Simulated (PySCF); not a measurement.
# C₆H₇+: NMR shifts, electronic excitations and K edges in gas and solvents, part 2 of 2

PySCF 2.14.0. Atoms count from 0. The steps go on from the part before.

## 6. TDDFT and polarisability: wB97X-D/def2-SVPD in acetone

Job settings and geometry (Å):

```
{"job": {"kind": "uv", "xc": "wB97X-D", "basis": "def2-SVPD", "solvent": "acetone", "nstates": 6, "ntriplets": 0}, "charge": 1, "multiplicity": 1}
C      1.384866     0.377311    -0.297257
C      1.115326    -1.000457    -0.169731
C     -0.172057    -1.405885     0.072601
C     -1.251309    -0.428383     0.197336
C     -0.905912     0.984534     0.054814
C      0.388128     1.368036    -0.187708
H      2.415888     0.692382    -0.490376
H      1.926239    -1.725281    -0.264172
H     -0.415559    -2.467849     0.176798
H     -2.075581    -0.686582    -0.508470
H     -1.792397    -0.587421     1.159733
H     -1.703657     1.728293     0.146230
H      0.653019     2.421672    -0.295151
```

With the program's defaults for keys left out, this is: TDDFT wB97X-D/def2-SVPD, vertical, IEF-PCM acetone (non-equilibrium linear response), core orbitals frozen in the response.

Log:

```text
coarse grid: 10856 points
cycle   1  E = -232.3292794933  dE =  1.245e+00  |g| = 2.385e-01  |ddm| = 1.150e+01
cycle   2  E = -232.3479014789  dE = -1.862e-02  |g| = 1.255e-01  |ddm| = 1.885e+00
cycle   3  E = -232.3515600162  dE = -3.659e-03  |g| = 4.155e-02  |ddm| = 7.019e-01
cycle   4  E = -232.3520328205  dE = -4.728e-04  |g| = 8.645e-03  |ddm| = 3.361e-01
cycle   5  E = -232.3520555040  dE = -2.268e-05  |g| = 3.504e-03  |ddm| = 6.935e-02
cycle   6  E = -232.3520601129  dE = -4.609e-06  |g| = 1.137e-03  |ddm| = 2.884e-02
final grid: 104856 points
cycle   7  E = -232.3894401436  dE = -7.259e-05  |g| = 3.268e-03  |ddm| = 4.395e-01
cycle   8  E = -232.3894424474  dE = -2.304e-06  |g| = 1.946e-03  |ddm| = 8.026e-02
cycle   9  E = -232.3894433938  dE = -9.464e-07  |g| = 4.568e-04  |ddm| = 1.155e-02
cycle  10  E = -232.3894434713  dE = -7.749e-08  |g| = 1.701e-04  |ddm| = 8.381e-03
cycle  11  E = -232.3894434805  dE = -9.237e-09  |g| = 4.414e-05  |ddm| = 9.886e-04
cycle  12  E = -232.3894434824  dE = -1.863e-09  |g| = 1.294e-05  |ddm| = 4.141e-04
cycle  13  E = -232.3894434825  dE = -1.230e-10  |g| = 4.985e-06  |ddm| = 8.558e-05
converged SCF energy = -232.3894434825

Static polarisability (au): isotropic 87.618, principal 52.301 102.418 108.134

Singlet excitations
state   eV       nm        f      main configurations
  1   4.1375    299.7   0.14636   H->L 0.98
  2   5.2971    234.1   0.00000   H-2->L 0.99
  3   5.5759    222.4   0.00613   H-3->L 0.98
  4   5.8645    211.4   0.14187   H-1->L 0.87, H->L+1 0.12
  5   7.2130    171.9   0.00005   H-4->L 0.93
  6   7.2412    171.2   0.64234   H->L+1 0.86, H-1->L 0.12
```

It took 46 s on 1 thread, shared host.

This run: HOMO -10.70 eV, LUMO -2.38 eV; lowest singlet 4.14 eV.

## 7. TDDFT and polarisability: wB97X-D/def2-SVPD in tetrahydrofuran

Same as in step 6 but for these lines:

```diff
@@ -1,2 +1,2 @@
-{"job": {"kind": "uv", "xc": "wB97X-D", "basis": "def2-SVPD", "solvent": "acetone", "nstates": 6, "ntriplets": 0}, "charge": 1, "multiplicity": 1}
+{"job": {"kind": "uv", "xc": "wB97X-D", "basis": "def2-SVPD", "solvent": "tetrahydrofuran", "nstates": 6, "ntriplets": 0}, "charge": 1, "multiplicity": 1}
 C      1.384866     0.377311    -0.297257
```

With the program's defaults for keys left out, this is: TDDFT wB97X-D/def2-SVPD, vertical, IEF-PCM tetrahydrofuran (non-equilibrium linear response), core orbitals frozen in the response.

Log:

```text
coarse grid: 10856 points
cycle   1  E = -232.3214594356  dE =  1.253e+00  |g| = 2.393e-01  |ddm| = 1.149e+01
cycle   2  E = -232.3401480512  dE = -1.869e-02  |g| = 1.272e-01  |ddm| = 1.815e+00
cycle   3  E = -232.3438992881  dE = -3.751e-03  |g| = 4.186e-02  |ddm| = 7.010e-01
cycle   4  E = -232.3443768564  dE = -4.776e-04  |g| = 9.033e-03  |ddm| = 3.219e-01
cycle   5  E = -232.3444007717  dE = -2.392e-05  |g| = 3.611e-03  |ddm| = 6.777e-02
cycle   6  E = -232.3444055819  dE = -4.810e-06  |g| = 1.148e-03  |ddm| = 2.714e-02
final grid: 104856 points
cycle   7  E = -232.3817945681  dE = -7.251e-05  |g| = 3.255e-03  |ddm| = 4.401e-01
cycle   8  E = -232.3817968342  dE = -2.266e-06  |g| = 1.949e-03  |ddm| = 7.896e-02
cycle   9  E = -232.3817977800  dE = -9.458e-07  |g| = 4.583e-04  |ddm| = 1.137e-02
cycle  10  E = -232.3817978558  dE = -7.579e-08  |g| = 1.789e-04  |ddm| = 8.028e-03
cycle  11  E = -232.3817978658  dE = -9.956e-09  |g| = 4.289e-05  |ddm| = 9.667e-04
cycle  12  E = -232.3817978676  dE = -1.806e-09  |g| = 1.329e-05  |ddm| = 3.808e-04
cycle  13  E = -232.3817978677  dE = -1.235e-10  |g| = 5.220e-06  |ddm| = 8.222e-05
converged SCF energy = -232.3817978677

Static polarisability (au): isotropic 83.624, principal 49.803 97.874 103.194

Singlet excitations
state   eV       nm        f      main configurations
  1   4.1243    300.6   0.14868   H->L 0.98
  2   5.2971    234.1   0.00000   H-2->L 0.99
  3   5.5764    222.3   0.00619   H-3->L 0.98
  4   5.8542    211.8   0.14736   H-1->L 0.87, H->L+1 0.12
  5   7.2165    171.8   0.00035   H-4->L 0.93
  6   7.2245    171.6   0.64890   H->L+1 0.86, H-1->L 0.11
```

It took 44 s on 1 thread, shared host.

In short: HOMO -11.09 eV, LUMO -2.77 eV; lowest singlet 4.12 eV.

## 8. K-edge absorption: BHandHLYP/aug-pcX-1+pcseg-1

Same as in step 7 but for these lines:

```diff
@@ -1,2 +1,2 @@
-{"job": {"kind": "uv", "xc": "wB97X-D", "basis": "def2-SVPD", "solvent": "tetrahydrofuran", "nstates": 6, "ntriplets": 0}, "charge": 1, "multiplicity": 1}
+{"job": {"kind": "xas", "xc": "BHandHLYP", "basis": {"default": "aug-pcX-1", "H": "pcseg-1"}}, "charge": 1, "multiplicity": 1}
 C      1.384866     0.377311    -0.297257
```

Method: core-valence-separated TDA BHandHLYP/aug-pcX-1 H:pcseg-1, K edges, non-relativistic, gas phase.

Log:

```text
coarse grid: 10856 points
cycle   1  E = -232.2968884415  dE =  1.336e+00  |g| = 2.787e-01  |ddm| = 5.574e+00
cycle   2  E = -232.3201664734  dE = -2.328e-02  |g| = 1.434e-01  |ddm| = 8.132e-01
cycle   3  E = -232.3242638558  dE = -4.097e-03  |g| = 7.035e-02  |ddm| = 3.162e-01
cycle   4  E = -232.3253775945  dE = -1.114e-03  |g| = 2.008e-02  |ddm| = 9.998e-02
cycle   5  E = -232.3254784224  dE = -1.008e-04  |g| = 4.731e-03  |ddm| = 3.072e-02
cycle   6  E = -232.3254862345  dE = -7.812e-06  |g| = 1.454e-03  |ddm| = 8.888e-03
final grid: 104856 points
cycle   7  E = -232.3689821323  dE = -7.128e-05  |g| = 3.012e-03  |ddm| = 7.572e-02
cycle   8  E = -232.3689827582  dE = -6.259e-07  |g| = 2.273e-03  |ddm| = 1.026e-02
cycle   9  E = -232.3689839883  dE = -1.230e-06  |g| = 4.016e-04  |ddm| = 4.437e-03
cycle  10  E = -232.3689840162  dE = -2.790e-08  |g| = 2.579e-04  |ddm| = 7.974e-04
cycle  11  E = -232.3689840343  dE = -1.816e-08  |g| = 2.739e-05  |ddm| = 3.624e-04
cycle  12  E = -232.3689840346  dE = -3.291e-10  |g| = 1.071e-05  |ddm| = 7.588e-05
converged SCF energy = -232.3689840346

C K edge
   eV          f      from atoms
  281.172   0.05716   C0
  281.267   0.00002   C4 C2
  281.271   0.14655   C2 C4
  282.359   0.00055   C5 C1
  282.362   0.00000   C1 C5
  282.566   0.00298   C3
  283.302   0.00000   C1 C5
  283.308   0.12814   C5 C1
  285.812   0.00000   C3
  285.950   0.00017   C2 C4
  285.952   0.01441   C4 C2
  286.716   0.00000   C0
  287.020   0.02179   C3
  287.370   0.02578   C5 C1
  287.371   0.00980   C1 C5
  287.426   0.04410   C3
  288.107   0.03136   C2 C4
  288.109   0.01038   C4 C2
  288.354   0.01775   C5 C1
  288.355   0.00011   C1 C5
  288.428   0.02389   C0
  288.562   0.00545   C5 C1
  288.563   0.00726   C1 C5
  288.962   0.01641   C0
  289.060   0.00067   C5 C1
  289.062   0.00000   C1 C5
  289.088   0.00455   C3
  289.147   0.00020   C3
```

Run time: 43 s. Hardware: 1 thread, shared host.

## 9. Run by run: NMR shifts

Shifts (ppm) of some atoms, chosen among heavy atoms and hydrogens apart, means over like atoms, with basis size and wall time:

```csv
run,C2,C0,C1,C3,H8,H7,H9,functions,time
PBE0/pcSseg-1 in acetone,198.1,184.5,142.2,55.5,9.68,8.54,5.55,137,32 s
PBE0/pcSseg-1 in tetrahydrofuran,197.6,184.5,142.3,55.0,9.66,8.55,5.51,137,28 s
```

The continuum's effect on the ground state:

```csv
solvent,ε,polarisation energy (Eh)
tetrahydrofuran,7.43,-0.0779
acetone,20.49,-0.0857
```

## 10. Comparing the runs: electronic excitations

Excitations and ground-state properties, with basis size and wall time:

```csv
run,lowest singlet (eV),brightest (eV),f,gap (eV),α (Å³),functions,time
wB97X-D/def2-SVPD,4.18,7.43,0.554,8.28,9.30,176,54 s
wB97X-D/def2-SVPD in acetone,4.14,7.24,0.642,8.32,12.98,176,46 s
wB97X-D/def2-SVPD in tetrahydrofuran,4.12,7.22,0.649,8.32,12.39,176,44 s
```

The continuum's effect on the ground state:

```csv
solvent,ε,polarisation energy (Eh)
tetrahydrofuran,7.43,-0.0777
acetone,20.49,-0.0855
```

## 11. Results

What follows sums up all 2 parts.

```
                                                                        quantity                                                  value
                                                                     point group                                                    C2v
                                            rotational constants (main isotopes)                                   5.44, 5.32, 2.73 GHz
¹³C shifts against TMS (PBE0/pcSseg-1, acetone, means over atoms taken as alike)                          198.1, 184.5, 142.2, 55.5 ppm
 ¹H shifts against TMS (PBE0/pcSseg-1, acetone, means over atoms taken as alike)                             9.68, 9.45, 8.54, 5.55 ppm
                                              lowest singlet (wB97X-D/def2-SVPD)                            4.18 eV (296 nm), f = 0.116
                                        brightest single state of those computed                            state 6, 7.43 eV, f = 0.554
                                                                        C K edge  first line 281.17 eV, strongest 281.27 eV (f = 0.147)
                                                        range of the shift of C2                                     197.6 to 198.1 ppm
                                                     range of the lowest singlet                                        4.12 to 4.18 eV
```

Over 4 steps the energy fell by 0.032 eV; of the close pairs, C0–H6 changed most, 1.082 to 1.095 Å. No frequency check was run at this level, so the end point may be a saddle. At PBE0/pcSseg-1: Shielding is most anisotropic at C2, C4 (span 326 ppm, paramagnetic term -268 ppm). The lowest singlet, at 4.18 eV, is HOMO→LUMO 0.98 and is bright; of the 6 states computed, the strongest absorption comes from state 6 at 7.43 eV (the last computed, so partners may be missing). At the C edge the strongest single line lifts a 1s electron of C2 and C4 into LUMO (weight 0.73), 0.1 eV above the first line. Absolute edge energies from this method are off by several eV; spacings are better. In ppm, C2 (with its like atoms) moves most: its shift spreads over 0.6 ppm, from 197.6 (PBE0/pcSseg-1 in tetrahydrofuran) to 198.1 (PBE0/pcSseg-1 in acetone). The continuum holds electrostatics alone: no hydrogen bonds to the solvent, and the gas-phase geometry is kept. The lowest singlet runs from 4.12 eV (wB97X-D/def2-SVPD in tetrahydrofuran) to 4.18 eV (wB97X-D/def2-SVPD), while the orbital gap spans 8.28 to 8.32 eV. The lowest state need not be the same one in every run.
